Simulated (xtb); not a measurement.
xtb input (GFN1-xTB):

```bash
xtb mol.xyz --gfn 1 --sp --chrg -1 --uhf 0
```
mol.xyz:
```
7

C     -0.15861997    -0.44840327     0.84420222
N     -0.05110176     0.87639105     0.02017386
C     -0.06304151    -0.43537575    -0.65724438
H      0.92160219     1.19925050    -0.01676903
H     -0.95121643    -0.63771648    -1.26523745
H      0.86217217    -0.68803607     1.21639129
H      0.85512331    -0.70556113    -1.19734895
```

End of the output:

```
         :::::::::::::::::::::::::::::::::::::::::::::::::::::
         ::                     SUMMARY                     ::
         :::::::::::::::::::::::::::::::::::::::::::::::::::::
         :: total energy              -9.655962798302 Eh    ::
         :: gradient norm              0.041742316278 Eh/a0 ::
         :: HOMO-LUMO gap              5.301888181446 eV    ::
         ::.................................................::
         :: SCC energy                -9.743721071590 Eh    ::
         :: -> electrostatic           0.165682665387 Eh    ::
         :: repulsion energy           0.089093931493 Eh    ::
         :: dispersion energy         -0.001335658205 Eh    ::
         :: halogen bond corr.         0.000000000000 Eh    ::
         :: add. restraining           0.000000000000 Eh    ::
         :: total charge              -1.000000000000 e     ::
         :::::::::::::::::::::::::::::::::::::::::::::::::::::

           -------------------------------------------------
          |                Property Printout                |
           -------------------------------------------------

    * Orbital Energies and Occupations

         #    Occupation            Energy/Eh            Energy/eV
      -------------------------------------------------------------
         1        2.0000           -0.4673825             -12.7181
         2        2.0000           -0.3574441              -9.7265
         3        2.0000           -0.3039582              -8.2711
         4        2.0000           -0.2941509              -8.0043
         5        2.0000           -0.2402644              -6.5379
         6        2.0000           -0.1829047              -4.9771
         7        2.0000           -0.1791930              -4.8761
         8        2.0000           -0.1379255              -3.7531
         9        2.0000           -0.0706833              -1.9234 (HOMO)
        10                          0.1241575               3.3785 (LUMO)
        11                          0.1496280               4.0716
        12                          0.1538209               4.1857
        13                          0.1813543               4.9349
        14                          0.2064039               5.6165
        15                          0.3439964               9.3606
        16                          0.4470958              12.1661
        17                          0.5142831              13.9944
Note: The following floating-point exceptions are signalling: IEEE_DENORMAL
normal termination of xtb
        18                          0.5944239              16.1751
        19                          0.6247427              17.0001
        20                          0.6428856              17.4938
      -------------------------------------------------------------
                  HL-Gap            0.1948408 Eh            5.3019 eV
             Fermi-level            0.0267371 Eh            0.7276 eV

  Mulliken/CM5 charges         n(s)   n(p)   n(d)
     1C    -0.43793 -0.44864   1.307  3.131  0.000
     2N    -0.49411 -0.79752   1.553  3.941  0.000
     3C     0.08242  0.03316   0.967  2.950  0.000
     4H     0.11307  0.29804   0.887  0.000  0.000
     5H    -0.08952 -0.02958   1.090  0.000  0.000
     6H    -0.09131 -0.03186   1.091  0.000  0.000
     7H    -0.08261 -0.02360   1.083  0.000  0.000

Wiberg/Mayer (AO) data.
largest (>0.10) Wiberg bond orders for each atom

 ---------------------------------------------------------------------------
     #   Z sym  total        # sym  WBO       # sym  WBO       # sym  WBO
 ---------------------------------------------------------------------------
     1   6 C    2.959 --     6 H    1.025     3 C    0.982     2 N    0.897
     2   7 N    2.902 --     4 H    0.996     3 C    0.981     1 C    0.897
     3   6 C    3.919 --     1 C    0.982     5 H    0.981     2 N    0.981
                             7 H    0.971
     4   1 H    1.022 --     2 N    0.996
     5   1 H    1.051 --     3 C    0.981
     6   1 H    1.044 --     1 C    1.025
     7   1 H    1.012 --     3 C    0.971
 ---------------------------------------------------------------------------

Topologies differ in total number of bonds
Writing topology from bond orders to xtbtopo.mol

 dipole moment from electron density (au)
     X       Y       Z
   1.3126   0.1257  -1.2363  total (Debye):    4.594

           -------------------------------------------------
          | TOTAL ENERGY               -9.655962798302 Eh   |
          | GRADIENT NORM               0.041742316278 Eh/α |
          | HOMO-LUMO GAP               5.301888181446 eV   |
           -------------------------------------------------

------------------------------------------------------------------------
------------------------------------------------------------------------
 total:
 SCF:
```

It need not be the lowest isomer of its formula. Whether it binds its extra electron was not tested at this geometry.
